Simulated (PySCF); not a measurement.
A side-by-side comparison of computed properties.

First species: C4H7NO.
Numbering: `[CH2:1]=[C:2]([CH3:3])[NH:4][CH:5]=[O:6]` (hydrogens: H7, H8 on C1; H9, H10, H11 on C3; H12 on N4; H13 on C5)

Second species: methacrylamide, C4H7NO.
Structure used (GFN2-xTB), in Å, numbered top down from 1:
```
atom  x, y, z in Å
C1    -0.3891    1.1953   -0.8664
C2    -0.3666    0.1291   -0.0776
C3    -1.5396   -0.7725    0.1347
C4     0.8339   -0.2250    0.7457
N5     2.0280   -0.0256    0.1363
O6     0.7512   -0.6597    1.8747
H7    -1.2763    1.4656   -1.4154
H8     0.4521    1.8595   -0.9745
H9    -1.3394   -1.7507   -0.3030
H10   -2.4416   -0.3612   -0.3096
H11   -1.6844   -0.9160    1.2039
H12    2.8709   -0.2360    0.6445
H13    2.0964    0.2977   -0.8110
```

Levels: PBE0/def2-SVPD for dipole moment, HOMO energy, LUMO energy, HOMO–LUMO gap, static isotropic polarisability and electronic spatial extent ⟨r²⟩ about the centre of nuclear charge; TDDFT PBE0/def2-SVPD for lowest singlet excitation; TDA PBE0/def2-SVPD for lowest triplet excitation (Tamm–Dancoff); GFN2-xTB for rotational constant A and rotational constant C. Geometries: GFN2-xTB. Each structure is a single optimised conformer of the isolated species, non-relativistic unless stated. Electronic properties by PySCF.

The conformers computed, where there is a choice (atom-mapped SMILES and torsion angles):
- `[CH2:1]=[C:2]([CH3:3])[NH:4][CH:5]=[O:6]`: C1–C2–N4–C5 180°, C2–N4–C5–O6 0°
- `[CH2:1]=[C:2]([CH3:3])[C:4]([NH2:5])=[O:6]`: C1–C2–C4–N5 -39°, H–N5–C4–C2 179°, H–N5–C4–C2 -3°

```json
{"property": "dipole moment", "column X": "3.60 D", "column Y": "3.01 D"}
{"property": "HOMO energy", "column X": "-7.52 eV", "column Y": "-6.76 eV"}
{"property": "LUMO energy", "column X": "-0.83 eV", "column Y": "-0.40 eV"}
{"property": "HOMO–LUMO gap", "column X": "6.69 eV", "column Y": "6.36 eV"}
{"property": "lowest singlet excitation", "column X": "4.92 eV", "column Y": "5.35 eV"}
{"property": "lowest triplet excitation (Tamm–Dancoff)", "column X": "4.05 eV", "column Y": "3.84 eV"}
{"property": "static isotropic polarisability", "column X": "60.6 au", "column Y": "63.6 au"}
{"property": "electronic spatial extent ⟨r²⟩ about the centre of nuclear charge", "column X": "579 bohr²", "column Y": "605 bohr²"}
{"property": "rotational constant A", "column X": "5.272 GHz", "column Y": "7.482 GHz"}
{"property": "rotational constant C", "column X": "2.245 GHz", "column Y": "2.020 GHz"}
```

Question: Which column belongs to which species?

Answer: Column X is the second species and column Y the first. The first has 13 atoms and 46 electrons, the second 13 and 46.

Question: How does each property change from the first species to the second?

Answer: dipole moment +0.59 D; HOMO energy -0.76 eV; LUMO energy -0.43 eV; HOMO–LUMO gap +0.33 eV; lowest singlet excitation -0.43 eV; lowest triplet excitation (Tamm–Dancoff) +0.21 eV; static isotropic polarisability -3.0 au; electronic spatial extent ⟨r²⟩ about the centre of nuclear charge -26 bohr²; rotational constant A -2.210 GHz; rotational constant C +0.225 GHz.

On the first: S1 lies 1.01 eV below the HOMO–LUMO gap; its leading configuration is HOMO−1→LUMO, weight 0.91. In wavenumbers S1 is 43100 cm⁻¹ (1 eV = 8065.54 cm⁻¹).

On the second: The vertical singlet–triplet gap S1 − T1 is 0.87 eV (TDDFT singlet less Tamm–Dancoff triplet; S1: HOMO→LUMO, weight 0.92; T1: HOMO−1→LUMO, weight 0.77). The 6 singlets span 4.92 to 7.24 eV, and their oscillator strengths add up to 0.30.

Time and hardware: of two timed runs behind this (TDDFT PBE0/def2-SVPD; inputs of 13 atoms), the shorter needed 15 s of wall time and the longer 16 s, on one thread of Arm Neoverse V2 or Intel Xeon 6975P-C. The hosts were shared with other jobs.
